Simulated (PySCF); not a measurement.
Gas-phase reaction: 2 CCl3 + 2 CH3C(CH3)2CH3 ⇌ 3 t-C2H2Cl2 + 3 C2H6

Method: PySCF energies (xtb for GFN2) plus ideal-gas RRHO corrections (1 bar). † marks an energy on the PBE0/def2-TZVP geometry and frequencies; other levels use their own. MP2 and CCSD(T) freeze the core. 6-31G* has spherical d functions here. Open shells (unrestricted): CCl3 (multiplicity 2); the rest are closed-shell singlets. GFN2 has no spin-polarisation term. B3LYP is the form with VWN-RPA correlation. MP2 isn't extrapolated to the basis-set limit. CCSD(T) isn't extrapolated to the basis-set limit.

```csv
level,"ΔH°(298 K), kJ"
B3LYP/6-31G*,-96
CCSD(T)/def2-SVP†,…
GFN2-xTB,…
MP2/def2-SVP†,-26
PBE/def2-SVP,…
PBE/def2-TZVP†,-70
LDA/def2-TZVP†,30
ωB97X-V/def2-TZVP†,…
```

Question: Fill in the missing entries.

Answer: 
- CCSD(T)/def2-SVP†, ΔH°(298 K), kJ: -38
- GFN2-xTB, ΔH°(298 K), kJ: -19
- PBE/def2-SVP, ΔH°(298 K), kJ: -44
- ωB97X-V/def2-TZVP†, ΔH°(298 K), kJ: -21
